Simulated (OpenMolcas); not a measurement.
# doublet AlH+, step by step

Aim: the energy (ROHF/pcseg-0), then a single-point energy (CASSCF(3,3)/pcseg-0), then a single-point energy (CASPT2(3,3)/pcseg-0), then the energy (SC-NEVPT2(3,3)/pcseg-0), then a single-point energy (MRCI(3,3)/pcseg-0) of doublet AlH+. 

Program for the calculation: OpenMolcas 26.06.

## (1) The structure to begin with

AlH+: 2 atoms, total charge +1, spin state doublet. As SMILES of the parent species, `[AlH]`. Geometry: a GFN2-xTB relaxation, a rough one for these elements and not checked as a minimum. That shape belongs to the parent species and isn't relaxed for this state.

Bond lengths: Al1–H2 1.613 Å.

## (2) A single-point energy at ROHF/pcseg-0 (run 1)

File geom.xyz:

```xyz
2

Al     0.000000     0.000000     0.000000
H      0.000000     0.000000     1.613470
```

File step1.input:

```
&gateway
  baslib
  $CurrDir
  coord
  geom.xyz
  basis
  pcseg-0
  group
  NoSym

&seward

&scf
  uhf
  charge
  1
  spin
  2
  scramble
  0.25
  prorbitals
  1 1

&rasscf
  fileorb
  $Project.UnaOrb
  spin
  2
  nactel
  1 0 0
  inactive
  6
  ras2
  1
  outorbitals
  Canonical
  orblisting
  Nothing
```

The basis set pcseg-0 is read from a file made from the Basis Set Exchange's data (not shown).

Started as:

```console
$ export MOLCAS_MEM=1860
$ pymolcas step1.input > step1.log
```

The log of the run:

```text
--- Start Module: gateway ---
[...]
--- Stop Module: gateway /rc=_RC_ALL_IS_WELL_ ---
[...]
      Basis functions           15
[...]
--- Start Module: scf ---
[...]
       Convergence after  14 Iterations
[...]
::    Total SCF energy                               -241.8788385927
[...]
      Total spin, S                                     0.5144143132
[...]
--- Stop Module: scf /rc=_RC_ALL_IS_WELL_ ---
--- Start Module: rasscf ---
[...]
      Number of active orbitals                  1
[...]
      Spin quantum number                      0.5
[...]
      Active orbitals                            1
[...]
      Number of CSFs                             1
[...]
      Number of root(s) required                 1
[...]
      Convergence after  9 iterations
[...]
      printout of CI-coefficients larger than  0.05 for root  1
      energy=    -241.874369
      conf/sym  1     Coeff  Weight
             1  u   1.00000 1.00000
      Natural orbitals and occupation numbers for root  1
      sym 1:   1.000000
      ************************************************************************************************************************
      *                                                    Final results                                                     *
[...]
::    RASSCF root number  1 Total energy:   -241.87436904
[...]
      Total electronic charge=   13.000000
      Total            charge=    1.000000
[...]
      Dipole Moment (debye):
      Origin of the operator (angstrom)=    0.0000    0.0000    0.0581
                   X= -3.0590E-08               Y= -2.2374E-07               Z= -8.7140E-01           Total=  8.7140E-01
      Center of Charge (angstrom)
[...]
--- Stop Module: rasscf /rc=_RC_ALL_IS_WELL_ ---
[...]
```

Run time: 2.4 s. Hardware: 1 thread of Arm Neoverse V1, shared host; peak memory 0.37 GiB.

## (3) The energy at CASSCF(3,3)/pcseg-0 (run 2)

geom.xyz is that of step 2.

File step2.input:

```
&gateway
  baslib=$CurrDir
  coord=geom.xyz
  basis=pcseg-0
  group=NoSym

&seward

&rasscf
  fileorb=$CurrDir/step1.RasOrb
  spin=2
  nactel=3 0 0
  inactive=5
  ras2=3
  orblisting=Nothing
```

The basis set pcseg-0 is read from a file made from the Basis Set Exchange's data (not shown).

Started as:

```console
$ export MOLCAS_MEM=1860
$ pymolcas step2.input > step2.log
```

The log of the run:

```text
--- Start Module: gateway ---
[...]
--- Stop Module: gateway /rc=_RC_ALL_IS_WELL_ ---
--- Start Module: seward ---
[...]
      Basis functions           15
--- Stop Module: seward /rc=_RC_ALL_IS_WELL_ ---
--- Start Module: rasscf ---
[...]
      Number of active orbitals                  3
[...]
      Spin quantum number                      0.5
[...]
      Active orbitals                            3
[...]
      Number of CSFs                             8
[...]
      Number of root(s) required                 1
[...]
      Convergence after 10 iterations
[...]
      printout of CI-coefficients larger than  0.05 for root  1
      energy=    -241.878503
      conf/sym  111     Coeff  Weight
             1  2u0   0.99649 0.99300
             7  u02   0.06517 0.00425
             8  0u2   0.05233 0.00274
      Natural orbitals and occupation numbers for root  1
      sym 1:   1.990264   0.995764   0.013972
      ************************************************************************************************************************
      *                                                    Final results                                                     *
[...]
::    RASSCF root number  1 Total energy:   -241.87850264
[...]
      Total electronic charge=   13.000000
      Total            charge=    1.000000
[...]
      Dipole Moment (debye):
      Origin of the operator (angstrom)=    0.0000    0.0000    0.0581
                   X= -2.9362E-09               Y=  2.9220E-09               Z= -7.9350E-01           Total=  7.9350E-01
      Center of Charge (angstrom)
[...]
--- Stop Module: rasscf /rc=_RC_ALL_IS_WELL_ ---
[...]
```

Run time: 1.8 s. Hardware: 1 thread of Arm Neoverse V1, shared host; peak memory 0.37 GiB.

## (4) The energy at CASPT2(3,3)/pcseg-0 (run 3)

geom.xyz is that of step 3.

File step3.inp:

```
&GATEWAY
BasLib=$CurrDir
Coord=geom.xyz
Basis=pcseg-0
Group=NoSym
&SEWARD
&RASSCF
FileOrb=$CurrDir/step2.RasOrb
Spin=2
Nactel=3 0 0
Inactive=5
Ras2=3
OrbListing=Nothing
&CASPT2
Imaginary=0.1
Frozen=5
```

The basis set pcseg-0 is read from a file made from the Basis Set Exchange's data (not shown).

Started as:

```console
$ export MOLCAS_MEM=1860
$ pymolcas step3.inp > step3.log
```

The log of the run:

```text
--- Start Module: gateway ---
[...]
--- Stop Module: gateway /rc=_RC_ALL_IS_WELL_ ---
[...]
      Basis functions           15
[...]
--- Start Module: rasscf ---
[...]
      Number of active orbitals                  3
[...]
      Spin quantum number                      0.5
[...]
      Active orbitals                            3
[...]
      Number of CSFs                             8
[...]
      Number of root(s) required                 1
[...]
      Convergence after  4 iterations
[...]
      printout of CI-coefficients larger than  0.05 for root  1
      energy=    -241.878503
      conf/sym  111     Coeff  Weight
             1  2u0   0.99649 0.99300
             7  u02   0.06517 0.00425
             8  0u2   0.05233 0.00274
      Natural orbitals and occupation numbers for root  1
      sym 1:   1.990264   0.995764   0.013972
      ************************************************************************************************************************
      *                                                    Final results                                                     *
[...]
::    RASSCF root number  1 Total energy:   -241.87850264
[...]
      Total electronic charge=   13.000000
      Total            charge=    1.000000
[...]
      Dipole Moment (debye):
      Origin of the operator (angstrom)=    0.0000    0.0000    0.0581
                   X= -1.5765E-09               Y=  9.7619E-09               Z= -7.9350E-01           Total=  7.9350E-01
      Center of Charge (angstrom)
[...]
--- Stop Module: rasscf /rc=_RC_ALL_IS_WELL_ ---
--- Start Module: caspt2 ---
[...]
      E2 (Variational):          -0.0178559748
      Total energy:            -241.8963586171
[...]
      Reference weight:           0.98898
[...]
::    CASPT2 Root  1     Total energy:   -241.89635862
[...]
--- Stop Module: caspt2 /rc=_RC_ALL_IS_WELL_ ---
[...]
```

Wall time 1.8 s (1 thread of Arm Neoverse V1, shared host); peak memory 0.37 GiB.

## (5) A single-point energy at SC-NEVPT2(3,3)/pcseg-0 (run 4)

geom.xyz is that of step 4.

File step4.inp:

```
&GATEWAY
BasLib = $CurrDir
Coord = geom.xyz
Basis = pcseg-0
Group = NoSym
&SEWARD
&RASSCF
FileOrb = $CurrDir/step2.RasOrb
Spin = 2
Nactel = 3 0 0
Inactive = 5
Ras2 = 3
OrbListing = Nothing
&CASPT2
SC-NEVPT2
Frozen = 5
```

The basis set pcseg-0 is read from a file made from the Basis Set Exchange's data (not shown).

Started as:

```console
$ export MOLCAS_MEM=1860
$ pymolcas step4.inp > step4.log
```

The log of the run:

```text
--- Start Module: gateway ---
[...]
--- Stop Module: gateway /rc=_RC_ALL_IS_WELL_ ---
[...]
      Basis functions           15
[...]
--- Start Module: rasscf ---
[...]
      Number of active orbitals                  3
[...]
      Spin quantum number                      0.5
[...]
      Active orbitals                            3
[...]
      Number of CSFs                             8
[...]
      Number of root(s) required                 1
[...]
      Convergence after  4 iterations
[...]
      printout of CI-coefficients larger than  0.05 for root  1
      energy=    -241.878503
      conf/sym  111     Coeff  Weight
             1  2u0   0.99649 0.99300
             7  u02   0.06517 0.00425
             8  0u2   0.05233 0.00274
      Natural orbitals and occupation numbers for root  1
      sym 1:   1.990264   0.995764   0.013972
      ************************************************************************************************************************
      *                                                    Final results                                                     *
[...]
::    RASSCF root number  1 Total energy:   -241.87850264
[...]
      Total electronic charge=   13.000000
      Total            charge=    1.000000
[...]
      Dipole Moment (debye):
      Origin of the operator (angstrom)=    0.0000    0.0000    0.0581
                   X= -1.5765E-09               Y=  9.7619E-09               Z= -7.9350E-01           Total=  7.9350E-01
      Center of Charge (angstrom)
[...]
--- Stop Module: rasscf /rc=_RC_ALL_IS_WELL_ ---
--- Start Module: caspt2 ---
[...]
      E2 (Variational):          -0.0166090171
[...]
      E2 (Variational):          -0.0163211289
      Total energy:            -241.8948237712
[...]
      Reference weight:           0.99016
[...]
::    SC-NEVPT2 Root  1     Total energy:   -241.89482377
[...]
```

It took 1.8 s on 1 thread of Arm Neoverse V1, shared host; peak memory 0.37 GiB.

## (6) A single-point energy at MRCI(3,3)/pcseg-0 (run 5)

geom.xyz is that of step 5.

File step5.inp:

```
&GATEWAY
BasLib=$CurrDir
Coord=geom.xyz
Basis=pcseg-0
Group=NoSym
&SEWARD
&RASSCF
FileOrb=$CurrDir/step2.RasOrb
Spin=2
Nactel=3 0 0
Inactive=5
Ras2=3
OrbListing=Nothing
&MOTRA
LumOrb
Frozen=5
&GUGA
Electrons=3
Spin=2
Inactive=0
Active=3
CIAll=1
&MRCI
SDCI
```

The basis set pcseg-0 is read from a file made from the Basis Set Exchange's data (not shown).

Started as:

```console
$ export MOLCAS_MEM=1860
$ pymolcas step5.inp > step5.log
```

The log of the run:

```text
--- Start Module: gateway ---
[...]
--- Stop Module: gateway /rc=_RC_ALL_IS_WELL_ ---
[...]
      Basis functions           15
[...]
      Number of active orbitals                  3
[...]
      Spin quantum number                      0.5
[...]
      Active orbitals                            3
[...]
      Number of CSFs                             8
[...]
      Number of root(s) required                 1
[...]
      Convergence after  4 iterations
[...]
      printout of CI-coefficients larger than  0.05 for root  1
      energy=    -241.878503
      conf/sym  111     Coeff  Weight
             1  2u0   0.99649 0.99300
             7  u02   0.06517 0.00425
             8  0u2   0.05233 0.00274
      Natural orbitals and occupation numbers for root  1
      sym 1:   1.990264   0.995764   0.013972
      ************************************************************************************************************************
      *                                                    Final results                                                     *
[...]
::    RASSCF root number  1 Total energy:   -241.87850264
[...]
      Dipole Moment (debye):
      Origin of the operator (angstrom)=    0.0000    0.0000    0.0581
                   X= -1.5765E-09               Y=  9.7619E-09               Z= -7.9350E-01           Total=  7.9350E-01
      Center of Charge (angstrom)
[...]
--- Start Module: guga ---
[...]
       (But an ACPF correction will be computed)
       USE THE DEFAULT ACPF G-VALUE GFAC=  0.66666666666666663
[...]
                      CI ENERGY:  -241.90837329
[...]
                ACPF CORRECTION:    -0.00038223
[...]
      Total electronic charge=   13.000000
      Total            charge=    1.000000
[...]
     ACPF CORRECTION:     -0.00038223
[...]
  CI State   1     Total energy:   -241.90837329     QDav:     -0.00117680     QACPF:     -0.00038223
[...]
```

Wall time 1.8 s (1 thread of Arm Neoverse V1, shared host); peak memory 0.37 GiB.

## (7) What came out

```
                         quantity                                                                value
run 1, ROHF/pcseg-0: total energy                                                        -241.87437 Eh
       run 2, CASSCF(3,3)/pcseg-0  no result (a known fault or a wrong state: its values are left out)
       run 3, CASPT2(3,3)/pcseg-0  no result (a known fault or a wrong state: its values are left out)
    run 4, SC-NEVPT2(3,3)/pcseg-0  no result (a known fault or a wrong state: its values are left out)
         run 5, MRCI(3,3)/pcseg-0  no result (a known fault or a wrong state: its values are left out)
```

**Reading.** 4 of the 5 runs ended normally but are set aside, since settings or state are in doubt.
